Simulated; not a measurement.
# Redistribution: C3H4 + C2H4S → C2H2S + C3H6

Species: C3H4 (propyne) `C#CC`, singlet; C2H4S `C=CS`, singlet; C2H2S (ethynethiol) `C#CS`, singlet; C3H6 (propene) `C=CC`, singlet. The partners trade CH3 for SH; both sit on C, so the bond types are kept.

Shapes, held fixed at every level: PBE0-D4/def2-TZVP. Flexible molecules stand in one conformer, not always the lowest. Programs: an electronic-structure code. Electronic energies: no zero-point or thermal term.

| level | kind | ΔE (kJ/mol) | less CCSD(T)/CBS estimate | core time (sum over the molecules) |
| --- | --- | --- | --- | --- |
| PBE0-D4/def2-TZVPP | global hybrid | +14.9 | +0.8 | 12 s |
| wB97M-V/def2-TZVPP | range-separated hybrid | +14.6 | +0.5 | 40 s |
| wB97X-V/def2-TZVPP | range-separated hybrid | +14.7 | +0.6 | 32 s |
| B2PLYP/def2-TZVPP | double hybrid | +13.4 | -0.7 | 19 s |
| MP2/def2-TZVPP | perturbation theory | +12.5 | -1.6 | – |
| CCSD(T)/def2-TZVPP | coupled cluster or CI | +12.6 | -1.5 | 95 s |
| CCSD(T)/CBS estimate | coupled cluster or CI | +14.1 | 0.0 | 13 min |

The highest level, CCSD(T)/CBS estimate, gives ΔE = +14.1 kJ/mol; the levels span +12.5 to +14.9. The column of differences is taken from that level and isn't an error. No measured value is set beside it here. The CBS estimate extrapolates MP2 from def2-TZVPP and def2-QZVPP and adds CCSD(T) − MP2 in the triple-zeta set, cores frozen. Core time is wall time times threads, on shared x86 and Arm servers, and rough.

Time and hardware: 23 of the runs behind this (inputs of 5 to 9 atoms) needed 0.75 to 43 s of wall time each (median 3.2 s), on 2 to 4 threads of AMD EPYC 7R13 or Arm Neoverse V1 (where recorded). For example: PBE0-D4/def2-TZVPP single point (4 runs), 0.75 to 1.9 s each; PBE0-D4/def2-TZVP vibrational analysis (3 runs), 21 to 43 s each. This isn't a like-for-like benchmark. Some hosts were shared with other jobs. The program was a development build.
